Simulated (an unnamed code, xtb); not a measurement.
# Two structures of BClH4Si

Structure a is a singlet given by its coordinates and structure b is `[SiH3]BCl`, a singlet. Both are isolated molecules in the gas phase, relaxed with PBE0-D3(BJ)/pcseg-1.

a (Å):

```xyz
7

B    -1.7396   -0.6109   -0.3857
Cl   -0.1793    2.4068    0.3999
Si   -0.3954    0.3628    0.5036
H     0.9647   -0.1702    0.7957
H    -0.6645   -0.2207   -1.1089
H    -2.7085   -0.0539   -0.8125
H    -1.6248   -1.8001   -0.2681
```

Close contacts (Å): B1–Si3 1.88, Cl2–Si3 2.06, B1–H5 1.35, B1–H6 1.20, B1–H7 1.20, Si3–H4 1.49, Si3–H5 1.74.

b (Å):

```xyz
7

B    -0.1594   -0.0268    1.8254
Cl   -1.5005    1.0375    2.1833
Si   -0.3550   -2.0362    1.8701
H    -1.7321   -2.4789    2.2360
H     0.6212   -2.5939    2.8576
H    -0.0021   -2.5847    0.5233
H     0.8747    0.5170    1.5540
```

Problem. Estimate E(b) − E(a) at the level CCSD(T)/def2-TZVP.

Solution. Calculated at CCSD(T)/def2-TZVP: E(b) − E(a) = −0.232 eV, so structure b lies lower.

Level by level:

```csv
level,geometry,E(b) − E(a) (eV),departure from the last row (eV),"job, with rough time for the two"
PBE0-D3(BJ)/pcseg-1,PBE0-D3(BJ)/pcseg-1,−0.256,−0.024,"optimisation, 1.9 min"
HF/def2-TZVP,PBE0-D3(BJ)/pcseg-1,−0.676,−0.445,part of the CCSD(T) run
MP2/def2-TZVP,PBE0-D3(BJ)/pcseg-1,−0.173,+0.058,part of the CCSD(T) run
CCSD(T)/def2-TZVP,PBE0-D3(BJ)/pcseg-1,−0.232,,"single point, 31 s"
```

The levels shown agree on the order. The largest departure from CCSD(T)/def2-TZVP is that of HF/def2-TZVP, 0.445 eV. Levels run at GFN2-xTB geometries aren't shown.

With harmonic frequencies from PBE0-D3(BJ)/pcseg-1 (ideal gas, rigid rotor, one conformer each, 200 K, 1 atm): on the last row, ΔE + ΔZPE = −0.268 eV. A mode under 50 cm⁻¹ makes harmonic enthalpies and free energies unreliable, so none is given.

The correlated steps freeze 11 core orbitals. Run with the unnamed code; the last row on 1 thread of Arm Neoverse V1 on a shared host.

Time and hardware: 12 timed runs behind this (inputs of 7 atoms), on one thread of Arm Neoverse V1. The machines were shared, so the times are rough. The unnamed code was a development build.
